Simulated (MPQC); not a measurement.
# OF (Oxygen monofluoride): UHF/pc-0-aug (Cartesian functions)

What is the energy change on altering one bond length of OF (Oxygen monofluoride) at UHF/pc-0-aug (Cartesian functions)? 

The results are computed with MPQC 2.3.1.

### 1 The system as given

OF has 2 atoms, charge 0, and is taken as a doublet. SMILES: `[O]F`. The shape is that of a GFN2-xTB optimisation.

Bond lengths: O1–F2 1.298 Å.

### 2 Energy and gradient at UHF/pc-0-aug (Cartesian functions)

The input, input.in:

```
% FO
molecule<Molecule>: (
  symmetry = c1
  unit = angstrom
  { atoms geometry } = {
    O  [ 0.000000 0.000000 0.000000 ]
    F  [ 0.000000 0.000000 1.298450 ]
  }
)
basis<GaussianBasisSet>: (
  name = "pc-0-aug"
  molecule = $:molecule
  puream = no
)
mpqc: (
  checkpoint = no
  savestate = no
  restart = no
  do_energy = yes
  do_gradient = yes
  optimize = no
  mole<UHF>: (
    molecule = $:molecule
    basis = $:basis
    total_charge = 0
    multiplicity = 2
    memory = 1000000000
    print_evals = yes
    print_npa = yes
    maxiter = 80
    guess_wavefunction<UHF>: (
      molecule = $:molecule
      total_charge = 0
      multiplicity = 2
      memory = 1000000000
      value_accuracy = 1e-3
      basis<GaussianBasisSet>: (
        name = "3-21G"
        molecule = $:molecule
      )
    )
  )
)
```

Command:

```sh
mpqc input.in > input.out
```

What it wrote (excerpt; [...] marks lines left out):

```text
MPQC: Massively Parallel Quantum Chemistry
[...]
      USCF::init: total charge = 0
[...]
      iter     1 energy = -171.0773510141 delta = 3.12951e-01
[...]
  <S^2>      = 0.759249
  total scf energy = -173.6075834026
[...]
Value of the MolecularEnergy: -173.6075834026
  Gradient of the MolecularEnergy:
      1   -0.0000000000
      2    0.0000000000
      3    0.1354779768
      4    0.0000000000
      5   -0.0000000000
      6   -0.1354779768
  Function Parameters:
    value_accuracy    = 8.543237e-09 (1.000000e-08) (computed)
    gradient_accuracy = 8.543237e-07 (1.000000e-06) (computed)
    hessian_accuracy  = 0.000000e+00 (1.000000e-04)
[...]
      symmetry = c1
[...]
      nbasis = 26
[...]
    nalpha = 9
    nbeta = 8
[...]
```

It took 0.18 s on 1 thread of Arm Neoverse V1, shared host.

### 3 The distorted shape

The input, job.in:

```
% FO
molecule<Molecule>: (
    symmetry = c1
    unit = angstrom
    { atoms geometry } = {
        O  [ 0.080729    -0.013043     0.063333 ]
        F  [ -0.063274    -0.028390     1.244125 ]
    }
)
basis<GaussianBasisSet>: (
    name = "pc-0-aug"
    molecule = $:molecule
    puream = no
)
mpqc: (
    checkpoint = no
    savestate = no
    restart = no
    do_energy = yes
    do_gradient = yes
    optimize = no
    mole<UHF>: (
        molecule = $:molecule
        basis = $:basis
        total_charge = 0
        multiplicity = 2
        memory = 1000000000
        print_evals = yes
        print_npa = yes
        maxiter = 80
        guess_wavefunction<UHF>: (
            molecule = $:molecule
            total_charge = 0
            multiplicity = 2
            memory = 1000000000
            value_accuracy = 1e-3
            basis<GaussianBasisSet>: (
                name = "3-21G"
                molecule = $:molecule
            )
        )
    )
)
```

Command:

```sh
mpqc job.in > job.out
```

What it wrote (excerpt; [...] marks lines left out):

```text
MPQC: Massively Parallel Quantum Chemistry
[...]
      USCF::init: total charge = 0
[...]
      iter     1 energy = -171.0645113778 delta = 3.11955e-01
[...]
  <S^2>      = 0.755257
  total scf energy = -173.5605768590
[...]
Value of the MolecularEnergy: -173.5605768590
  Gradient of the MolecularEnergy:
      1   -0.0412794562
      2   -0.0043993237
      3    0.3384821958
      4    0.0412794562
      5    0.0043993237
      6   -0.3384821958
  Function Parameters:
    value_accuracy    = 6.660289e-09 (1.000000e-08) (computed)
    gradient_accuracy = 6.660289e-07 (1.000000e-06) (computed)
    hessian_accuracy  = 0.000000e+00 (1.000000e-04)
[...]
      symmetry = c1
[...]
      nbasis = 26
[...]
    nalpha = 9
    nbeta = 8
[...]
```

Run time: 0.18 s. Hardware: 1 thread of Arm Neoverse V1, shared host.

### 4 Results

At UHF/pc-0-aug (Cartesian functions):

```
                                                         quantity          value
                                        first shape: total energy  -173.60758 Eh
                                                first shape: ⟨S²⟩          0.759
                            first shape: largest force on an atom     6.967 eV/Å
                                    distorted shape: total energy  -173.56058 Eh
                                            distorted shape: ⟨S²⟩          0.755
                        distorted shape: largest force on an atom    17.536 eV/Å
energy change with the O1–F2 bond shortened from 1.298 to 1.190 Å       1.279 eV
```

In words: With the O1–F2 bond shortened from 1.298 to 1.190 Å the energy rises by 1.28 eV (29 kcal/mol). The first shape isn't relaxed at this level, so the change isn't measured from a minimum. The largest force (first shape) is 6.97 eV/Å: the shape isn't a stationary point for this species at this level.
